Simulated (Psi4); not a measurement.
# CAM-B3LYP/6-31+G(d,p) (spherical functions, sweep point 5) run of NO2F (nitryl fluoride)

What is the vertical singlet–triplet gap of NO2F (nitryl fluoride) at CAM-B3LYP/6-31+G** (spherical functions, sweep point 5)? 

Program for the calculation: Psi4 1.11.

### 1 The molecule

The species is NO2F (4 atoms), meant as a singlet with charge 0. As SMILES, `O=[N+]([O-])F`. Geometry: relaxed at PBE0-D4/def2-TZVP.

Bond lengths: O1–N2 1.170 Å, N2–O3 1.170 Å, N2–F4 1.442 Å. Angles: O1–N2–O3 135.6°, O1–N2–F4 112.2°, O3–N2–F4 112.2°.

### 2 The energy at CAM-B3LYP/6-31+G(d,p) (spherical functions, sweep point 5)

File job.inp:

```
memory 1600 mb

molecule {
  0 1
  O      0.188290     0.469930     1.120250
  N      0.079720    -0.071800     0.089140
  O      0.476580    -1.068680    -0.376880
  F     -0.744590     0.670550    -0.832510
  units angstrom
  symmetry c1
}

set {
  basis 6-31+G**
  puream true
  scf_type pk
  dft_radial_points 99
  dft_spherical_points 590
}

result, w = energy("cam-b3lyp", return_wfn=True)
```

Started as:

```bash
psi4 -n 1 job.inp job.out
```

job.out:

```text
Psi4 1.11 release

   => Loading Basis Set <=

    Name: 6-31+G**
    Role: ORBITAL
    Keyword: BASIS

         ---------------------------------------------------------
                                   SCF
                              RKS Reference
                        1 Threads,   1525 MiB Core
         ---------------------------------------------------------

  ==> Geometry <==

    Molecular point group: c1
    Full point group: C1

    Geometry (in Angstrom), charge = 0, multiplicity = 1:

       Center              X                  Y                   Z               Mass
    ------------   -----------------  -----------------  -----------------  -----------------
         O            0.225143499347     0.436740893363     1.161455309873    15.994914619570
         N            0.116573499347    -0.104989106637     0.130345309873    14.003074004430
         O            0.513433499347    -1.101869106637    -0.335674690127    15.994914619570
         F           -0.707736500653     0.637360893363    -0.791304690127    18.998403162730

  Running in c1 symmetry.

  Rotational constants: A =      0.44926  B =      0.39143  C =      0.20918 [cm^-1]
  Rotational constants: A =  13468.61666  B =  11734.80325  C =   6271.03651 [MHz]
  Nuclear repulsion =  124.476506262533732

  Charge       = 0
  Multiplicity = 1
  Electrons    = 32
  Nalpha       = 16
  Nbeta        = 16

  ==> Algorithm <==

  SCF Algorithm Type is PK.
  DIIS enabled.
  MOM disabled.
  Fractional occupation disabled.
  Guess Type is SAD.
  Energy threshold   = 1.00e-06
  Density threshold  = 1.00e-06
  Integral threshold = 1.00e-12

  ==> Primary Basis <==

  Basis Set: 6-31+G**
    Blend: 6-31+G**
    Number of shells: 32
    Number of basis functions: 72
    Number of Cartesian functions: 76
    Spherical Harmonics?: true
    Max angular momentum: 2

  ==> DFT Potential <==

   => LibXC <=

    Version 7.1.2

   => Composite Functional: CAM-B3LYP <=

    CAM-B3LYP Hyb-GGA Exchange-Correlation Functional

    Deriv               =              1
    GGA                 =           TRUE
    Meta                =          FALSE

    Exchange Hybrid     =           TRUE
    MP2 Hybrid          =          FALSE

   => Exchange Functionals <=

    0.3500         Becke 88 [omega = 0.3300]
    0.4600   Short-range recipe for B88 functional - erf [omega = 0.3300]

   => Exact (HF) Exchange <=

    0.4600            HF,LR [omega = 0.3300]
    0.1900               HF

   => Correlation Functionals <=

    0.1900   Vosko, Wilk & Nusair (VWN5)
    0.8100   Lee, Yang & Parr

   => LibXC Density Thresholds  <==

    XC_HYB_GGA_XC_CAM_B3LYP:  1.00E-14

   => Molecular Quadrature <=

    Radial Scheme          =       TREUTLER
    Pruning Scheme         =           NONE
    Nuclear Scheme         =       TREUTLER

    Blocking Scheme        =         OCTREE
    BS radius alpha        =              1
    Pruning alpha          =              1
    Radial Points          =             99
    Spherical Points       =            590
    Total Points           =         228162
    Total Blocks           =           1722
    Max Points             =            256
    Max Functions          =             71
    Weights Tolerance      =       1.00E-15

  ==> Integral Setup <==

  Using in-core PK algorithm.
   Calculation information:
      Number of atoms:                   4
      Number of AO shells:              32
      Number of primitives:             68
      Number of atomic orbitals:        76
      Number of basis functions:        72

      Integral cutoff                 1.00e-12
      Number of threads:                 1

  Performing in-core PK
  Using 10363518 doubles for integral storage.
  We computed 137841 shell quartets total.
  Whereas there are 139656 unique shell quartets.

  Computing range-separated integrals for PK
  We computed 137841 wK shell quartets total.
  Whereas there are 139656 wK unique shell quartets.

  ==> DiskJK: Disk-Based J/K Matrices <==

    J tasked:                  Yes
    K tasked:                  Yes
    wK tasked:                 Yes
    Omega:               3.300E-01
    Memory [MiB]:              702
    Schwarz Cutoff:          1E-12

  Cached 100.0% of DFT collocation blocks in 0.431 [GiB].

  Minimum eigenvalue in the overlap matrix is 1.4955028847E-03.
  Reciprocal condition number of the overlap matrix is 2.2603556511E-04.
    Using symmetric orthogonalization.

  ==> Pre-Iterations <==

  SCF Guess: Superposition of Atomic Densities via on-the-fly atomic UHF (no occupation information).

   -------------------------
    Irrep   Nso     Nmo
   -------------------------
     A         72      72
   -------------------------
    Total      72      72
   -------------------------

  ==> Iterations <==

                        Total Energy        Delta E     RMS |[F,P]|

   @RKS iter SAD:  -304.58775966297810   -3.04588e+02   0.00000e+00
   @RKS iter   1:  -304.61252864792260   -2.47690e-02   1.04425e-02 DIIS/ADIIS
   @RKS iter   2:  -304.38331461662392    2.29214e-01   1.58865e-02 DIIS/ADIIS
   @RKS iter   3:  -304.80223178341896   -4.18917e-01   1.09106e-03 DIIS/ADIIS
   @RKS iter   4:  -304.80341578524570   -1.18400e-03   6.71595e-04 DIIS/ADIIS
   @RKS iter   5:  -304.80414694667513   -7.31161e-04   1.51515e-04 DIIS/ADIIS
   @RKS iter   6:  -304.80419431876220   -4.73721e-05   1.93311e-05 DIIS
   @RKS iter   7:  -304.80419612703753   -1.80828e-06   3.78661e-06 DIIS
   @RKS iter   8:  -304.80419631400366   -1.86966e-07   6.56875e-07 DIIS
  Energy and wave function converged.

  ==> Post-Iterations <==

   Electrons on quadrature grid:
      Ntotal   =   31.9999999670 ; deviation = -3.296e-08

    Orbital Energies [Eh]
    ---------------------

    Doubly Occupied:

       1A    -24.842538     2A    -19.355254     3A    -19.355195
       4A    -14.785553     5A     -1.466139     6A     -1.305166
       7A     -1.277926     8A     -0.805492     9A     -0.723958
      10A     -0.715546    11A     -0.675716    12A     -0.550523
      13A     -0.530400    14A     -0.487632    15A     -0.466132
      16A     -0.444085

    Virtual:

      17A     -0.058926    18A     -0.000524    19A      0.065716
      20A      0.100910    21A      0.108772    22A      0.112914
      23A      0.192935    24A      0.210832    25A      0.217036
      26A      0.237805    27A      0.249210    28A      0.284261
      29A      0.306598    30A      0.332025    31A      0.345144
      32A      0.359046    33A      0.359412    34A      0.413987
      35A      0.457616    36A      0.525539    37A      0.802490
      38A      0.895302    39A      0.943944    40A      1.097279
      41A      1.153402    42A      1.159229    43A      1.210384
      44A      1.223882    45A      1.231325    46A      1.275166
      47A      1.326182    48A      1.406719    49A      1.603648
      50A      1.603723    51A      1.627978    52A      1.674675
      53A      1.742884    54A      1.773092    55A      1.782375
      56A      1.835480    57A      1.861224    58A      1.877643
      59A      1.895225    60A      1.974223    61A      2.027668
      62A      2.164278    63A      2.188354    64A      2.210711
      65A      2.326457    66A      2.508196    67A      2.812478
      68A      2.943470    69A      2.975768    70A      2.986423
      71A      3.115675    72A      3.251576

    Final Occupation by Irrep:
              A
    DOCC [    16 ]
    NA   [    16 ]
    NB   [    16 ]

  @RKS Final Energy:  -304.80419631400366

   => Energetics <=

    Nuclear Repulsion Energy =            124.4765062625337322
    One-Electron Energy =                -665.4694426711531605
    Two-Electron Energy =                 261.6614102710797738
    DFT Exchange-Correlation Energy =     -25.4726701764639927
    Empirical Dispersion Energy =           0.0000000000000000
    VV10 Nonlocal Energy =                  0.0000000000000000
    Total Energy =                       -304.8041963140036614

Computation Completed

Properties will be evaluated at   0.000000,   0.000000,   0.000000 [a0]

Properties computed using the SCF density matrix

 Multipole Moments:

 ------------------------------------------------------------------------------------
     Multipole            Electronic (a.u.)      Nuclear  (a.u.)        Total (a.u.)
 ------------------------------------------------------------------------------------

 L = 1.  Multiply by 2.5417464519 to convert [e a0] to [Debye]
 Dipole X            :         -0.5957886            0.6708565            0.0750680
 Dipole Y            :          0.5365254           -0.6041481           -0.0676227
 Dipole Z            :         -0.6661475            0.7500699            0.0839225
 Magnitude           :                                                    0.1313431

 ------------------------------------------------------------------------------------

	total time  =          8 seconds =       0.13 minutes

    Psi4 run time: 0:00:08.05
```

It took 9.6 s on 1 thread of Intel Xeon at 2.70GHz, shared host; peak memory 0.73 GiB.

### 3 The triplet, same level

File fno2.in:

```
memory 1.6 GB

molecule molecule1 {
  0 3
  O      0.188290     0.469930     1.120250
  N      0.079720    -0.071800     0.089140
  O      0.476580    -1.068680    -0.376880
  F     -0.744590     0.670550    -0.832510
  units angstrom
  symmetry c1
}

set {
  reference            uks
  puream               true
  scf_type             pk
  dft_radial_points    99
  dft_spherical_points 590
  maxiter              100
}

E, wfn = energy('cam-b3lyp/6-31+G**', return_wfn=True)
```

Started as:

```bash
psi4 -i fno2.in -o fno2.out -n 1
```

fno2.out:

```text
Psi4 1.11 release

   => Loading Basis Set <=

    Name: 6-31+G**
    Role: ORBITAL
    Keyword: BASIS

         ---------------------------------------------------------
                                   SCF
                              UKS Reference
                        1 Threads,   1525 MiB Core
         ---------------------------------------------------------

  ==> Geometry <==

    Molecular point group: c1
    Full point group: C1

    Geometry (in Angstrom), charge = 0, multiplicity = 3:

       Center              X                  Y                   Z               Mass
    ------------   -----------------  -----------------  -----------------  -----------------
         O            0.225143499347     0.436740893363     1.161455309873    15.994914619570
         N            0.116573499347    -0.104989106637     0.130345309873    14.003074004430
         O            0.513433499347    -1.101869106637    -0.335674690127    15.994914619570
         F           -0.707736500653     0.637360893363    -0.791304690127    18.998403162730

  Running in c1 symmetry.

  Rotational constants: A =      0.44926  B =      0.39143  C =      0.20918 [cm^-1]
  Rotational constants: A =  13468.61666  B =  11734.80325  C =   6271.03651 [MHz]
  Nuclear repulsion =  124.476506262533732

  Charge       = 0
  Multiplicity = 3
  Electrons    = 32
  Nalpha       = 17
  Nbeta        = 15

  ==> Algorithm <==

  SCF Algorithm Type is PK.
  DIIS enabled.
  MOM disabled.
  Fractional occupation disabled.
  Guess Type is SAD.
  Energy threshold   = 1.00e-06
  Density threshold  = 1.00e-06
  Integral threshold = 1.00e-12

  ==> Primary Basis <==

  Basis Set: 6-31+G**
    Blend: 6-31+G**
    Number of shells: 32
    Number of basis functions: 72
    Number of Cartesian functions: 76
    Spherical Harmonics?: true
    Max angular momentum: 2

  ==> DFT Potential <==

   => LibXC <=

    Version 7.1.2

   => Composite Functional: CAM-B3LYP <=

    CAM-B3LYP Hyb-GGA Exchange-Correlation Functional

    Deriv               =              1
    GGA                 =           TRUE
    Meta                =          FALSE

    Exchange Hybrid     =           TRUE
    MP2 Hybrid          =          FALSE

   => Exchange Functionals <=

    0.3500         Becke 88 [omega = 0.3300]
    0.4600   Short-range recipe for B88 functional - erf [omega = 0.3300]

   => Exact (HF) Exchange <=

    0.4600            HF,LR [omega = 0.3300]
    0.1900               HF

   => Correlation Functionals <=

    0.1900   Vosko, Wilk & Nusair (VWN5)
    0.8100   Lee, Yang & Parr

   => LibXC Density Thresholds  <==

    XC_HYB_GGA_XC_CAM_B3LYP:  1.00E-14

   => Molecular Quadrature <=

    Radial Scheme          =       TREUTLER
    Pruning Scheme         =           NONE
    Nuclear Scheme         =       TREUTLER

    Blocking Scheme        =         OCTREE
    BS radius alpha        =              1
    Pruning alpha          =              1
    Radial Points          =             99
    Spherical Points       =            590
    Total Points           =         228162
    Total Blocks           =           1722
    Max Points             =            256
    Max Functions          =             71
    Weights Tolerance      =       1.00E-15

  ==> Integral Setup <==

  Using in-core PK algorithm.
   Calculation information:
      Number of atoms:                   4
      Number of AO shells:              32
      Number of primitives:             68
      Number of atomic orbitals:        76
      Number of basis functions:        72

      Integral cutoff                 1.00e-12
      Number of threads:                 1

  Performing in-core PK
  Using 10363518 doubles for integral storage.
  We computed 137841 shell quartets total.
  Whereas there are 139656 unique shell quartets.

  Computing range-separated integrals for PK
  We computed 137841 wK shell quartets total.
  Whereas there are 139656 wK unique shell quartets.

  ==> DiskJK: Disk-Based J/K Matrices <==

    J tasked:                  Yes
    K tasked:                  Yes
    wK tasked:                 Yes
    Omega:               3.300E-01
    Memory [MiB]:              702
    Schwarz Cutoff:          1E-12

  Cached 100.0% of DFT collocation blocks in 0.431 [GiB].

  Minimum eigenvalue in the overlap matrix is 1.4955028847E-03.
  Reciprocal condition number of the overlap matrix is 2.2603556511E-04.
    Using symmetric orthogonalization.

  ==> Pre-Iterations <==

  SCF Guess: Superposition of Atomic Densities via on-the-fly atomic UHF (no occupation information).

   -------------------------
    Irrep   Nso     Nmo
   -------------------------
     A         72      72
   -------------------------
    Total      72      72
   -------------------------

  ==> Iterations <==

                        Total Energy        Delta E     RMS |[F,P]|

   @UKS iter SAD:  -304.58775966297810   -3.04588e+02   0.00000e+00
   @UKS iter   1:  -304.54382428629242    4.39354e-02   6.59530e-03 DIIS/ADIIS
   @UKS iter   2:  -304.50278722429817    4.10371e-02   8.63111e-03 DIIS/ADIIS
   @UKS iter   3:  -304.63048547338866   -1.27698e-01   1.25209e-03 DIIS/ADIIS
   @UKS iter   4:  -304.63302127567806   -2.53580e-03   9.06814e-04 DIIS/ADIIS
   @UKS iter   5:  -304.63482158495663   -1.80031e-03   2.08304e-04 DIIS/ADIIS
   @UKS iter   6:  -304.63526721389519   -4.45629e-04   1.16221e-04 DIIS/ADIIS
   @UKS iter   7:  -304.63543507186012   -1.67858e-04   3.75742e-05 DIIS
   @UKS iter   8:  -304.63546034785082   -2.52760e-05   7.68150e-06 DIIS
   @UKS iter   9:  -304.63546088693499   -5.39084e-07   1.52603e-06 DIIS
   @UKS iter  10:  -304.63546090805107   -2.11161e-08   6.89019e-07 DIIS
  Energy and wave function converged.

  ==> Post-Iterations <==

   Electrons on quadrature grid:
      Nalpha   =   16.9999999783 ; deviation = -2.172e-08
      Nbeta    =   14.9999999885 ; deviation = -1.155e-08
      Ntotal   =   31.9999999667 ; deviation = -3.326e-08

   @Spin Contamination Metric:   2.394103585E-02
   @S^2 Expected:                2.000000000E+00
   @S^2 Observed:                2.023941036E+00
   @S   Expected:                1.000000000E+00
   @S   Observed:                1.000000000E+00

    Orbital Energies [Eh]
    ---------------------

    Alpha Occupied:

       1A    -24.841857     2A    -19.384972     3A    -19.384919
       4A    -14.687326     5A     -1.467430     6A     -1.304314
       7A     -1.295492     8A     -0.812331     9A     -0.737107
      10A     -0.733390    11A     -0.693755    12A     -0.568940
      13A     -0.535161    14A     -0.521039    15A     -0.520554
      16A     -0.499499    17A     -0.276540

    Alpha Virtual:

      18A      0.008641    19A      0.070463    20A      0.098252
      21A      0.106734    22A      0.115849    23A      0.191053
      24A      0.207052    25A      0.215350    26A      0.236269
      27A      0.248071    28A      0.280206    29A      0.295670
      30A      0.329675    31A      0.345254    32A      0.354115
      33A      0.359029    34A      0.407421    35A      0.457594
      36A      0.531567    37A      0.815591    38A      0.901977
      39A      0.943838    40A      1.098091    41A      1.137184
      42A      1.163696    43A      1.179507    44A      1.202425
      45A      1.211378    46A      1.260615    47A      1.328299
      48A      1.412366    49A      1.599268    50A      1.604008
      51A      1.623107    52A      1.668830    53A      1.718882
      54A      1.749025    55A      1.763959    56A      1.816327
      57A      1.833096    58A      1.877713    59A      1.893662
      60A      1.956653    61A      2.015494    62A      2.164531
      63A      2.192475    64A      2.211993    65A      2.311770
      66A      2.510532    67A      2.818373    68A      2.950460
      69A      2.965815    70A      2.987931    71A      3.110711
      72A      3.253209

    Beta Occupied:

       1A    -24.840463     2A    -19.363576     3A    -19.363535
       4A    -14.671784     5A     -1.434299     6A     -1.292313
       7A     -1.250207     8A     -0.775647     9A     -0.686167
      10A     -0.667998    11A     -0.659680    12A     -0.531721
      13A     -0.518622    14A     -0.450691    15A     -0.448294

    Beta Virtual:

      16A     -0.227974    17A      0.004881    18A      0.026126
      19A      0.084902    20A      0.100727    21A      0.109474
      22A      0.119222    23A      0.195561    24A      0.211367
      25A      0.219258    26A      0.243456    27A      0.252677
      28A      0.283827    29A      0.316730    30A      0.339125
      31A      0.348230    32A      0.360520    33A      0.375818
      34A      0.415438    35A      0.460434    36A      0.559129
      37A      0.856436    38A      0.913923    39A      0.957293
      40A      1.108078    41A      1.166464    42A      1.180819
      43A      1.215004    44A      1.239342    45A      1.239533
      46A      1.278073    47A      1.356769    48A      1.439975
      49A      1.608976    50A      1.611616    51A      1.633458
      52A      1.684129    53A      1.756890    54A      1.790105
      55A      1.795468    56A      1.848238    57A      1.861545
      58A      1.884450    59A      1.906466    60A      1.983137
      61A      2.041432    62A      2.173555    63A      2.194421
      64A      2.230216    65A      2.358739    66A      2.542514
      67A      2.853652    68A      2.970351    69A      2.989060
      70A      3.006976    71A      3.134096    72A      3.267883

    Final Occupation by Irrep:
              A
    DOCC [    15 ]
    SOCC [     2 ]
    NA   [    17 ]
    NB   [    15 ]

  @UKS Final Energy:  -304.63546090805107

   => Energetics <=

    Nuclear Repulsion Energy =            124.4765062625337322
    One-Electron Energy =                -665.4597435288242195
    Two-Electron Energy =                 261.8598087760000226
    DFT Exchange-Correlation Energy =     -25.5120324177605546
    Empirical Dispersion Energy =           0.0000000000000000
    VV10 Nonlocal Energy =                  0.0000000000000000
    Total Energy =                       -304.6354609080510727

  UHF NO Occupations:
  HONO-2 :   15  A 1.9907069
  HONO-1 :   16  A 1.0000000
  HONO-0 :   17  A 1.0000000
  LUNO+0 :   18  A 0.0092931
  LUNO+1 :   19  A 0.0008032
  LUNO+2 :   20  A 0.0006221
  LUNO+3 :   21  A 0.0005856

Computation Completed

Properties will be evaluated at   0.000000,   0.000000,   0.000000 [a0]

Properties computed using the SCF density matrix

 Multipole Moments:

 ------------------------------------------------------------------------------------
     Multipole            Electronic (a.u.)      Nuclear  (a.u.)        Total (a.u.)
 ------------------------------------------------------------------------------------

 L = 1.  Multiply by 2.5417464519 to convert [e a0] to [Debye]
 Dipole X            :         -0.5637632            0.6708565            0.1070933
 Dipole Y            :          0.5077648           -0.6041481           -0.0963833
 Dipole Z            :         -0.6302364            0.7500699            0.1198336
 Magnitude           :                                                    0.1874001

 ------------------------------------------------------------------------------------

	total time  =         13 seconds =       0.22 minutes

    Psi4 run time: 0:00:12.42
```

Wall time 14 s (1 thread of Intel Xeon at 2.70GHz, shared host); peak memory 0.73 GiB.

### 4 Summary of results

At CAM-B3LYP/6-31+G** (spherical functions, sweep point 5):

```
                                        quantity          value
                           singlet: total energy  -304.80420 Eh
                          singlet: dipole moment         0.33 D
                            singlet: HOMO energy      -12.08 eV
                            singlet: LUMO energy       -1.60 eV
                          singlet: HOMO–LUMO gap       10.48 eV
                           triplet: total energy  -304.63546 Eh
                          triplet: dipole moment         0.48 D
     triplet: HOMO energy (highest over α and β)       -7.53 eV
      triplet: LUMO energy (lowest over α and β)       -6.20 eV
                                   triplet: ⟨S²⟩          2.024
vertical energy of the triplet above the singlet       4.592 eV
```

What this shows: At this shape the triplet lies 4.59 eV (443 kJ/mol) above the singlet.
